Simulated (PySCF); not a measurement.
A species of formula C5H4 has this rotational fingerprint, computed with PBE0-D3(BJ)/def2-SVP geometry optimisation, gas phase (PySCF 2.14.0):

* Rotational constants: A = 19942, B = 3409, C = 3296 MHz
* Dipole components: |μa| = 1.13 D, |μb| = 0.00 D, |μc| = 0.31 D
* Inertial defect: -20.27 u·Å²
* κ: -0.99

**Question.** Which candidate fits, each taken in the one conformer that was computed?
A. `C#CC=C=C`
B. `C#CC#CC`
C. `C#CC1C=C1`
D. `C#CCC#C`
E. `C#CC1=CC1`

**Answer.** C. It is C#CC1C=C1, a near-prolate asymmetric top, point group Cs. The candidates at the same level (rigid rotor, commonest isotopes):

| SMILES | A (MHz) | B (MHz) | C (MHz) | μa (D) | μb (D) | μc (D) | Δ (u·Å²) | point group | rotor |
| --- | --- | --- | --- | --- | --- | --- | --- | --- | --- |
| C#CC=C=C | 26192 | 2590 | 2397 | 0.72 | 0.01 | 0.00 | -3.54 | Cs | near-prolate asymmetric top |
| C#CC1C=C1 | 19942 | 3409 | 3296 | 1.13 | 0.00 | 0.31 | -20.27 | Cs | near-prolate asymmetric top |
| C#CCC#C | 19267 | 2830 | 2506 | 0.00 | 0.54 | 0.00 | -3.13 | C2v | near-prolate asymmetric top |
| C#CC#CC | 158024 | 2027 | 2027 | 1.29 | 0.00 | 0.00 | -3.20 | C3v | prolate symmetric top |
| C#CC1=CC1 | 23824 | 3217 | 2890 | 0.03 | 0.34 | 0.00 | -3.42 | Cs | near-prolate asymmetric top |

`C#CC=C=C` has A 31 % too high; `C#CC#CC` has A 692 % too high; `C#CC1=CC1` has A 19 % too high; `C#CCC#C` has C 24 % too low. In the right answer the mirror of this Cs structure is the ac plane, so μb vanishes by symmetry. No structure here is proved a minimum.

Timing: 5 timed runs behind this (PBE0-D3(BJ)/def2-SVP geometry optimisation; inputs of 9 atoms) took 9.5 to 25 s of wall time each (median 15 s), on one thread of various Arm Neoverse processors (where recorded). Some hosts were shared with other jobs, which can slow a run.
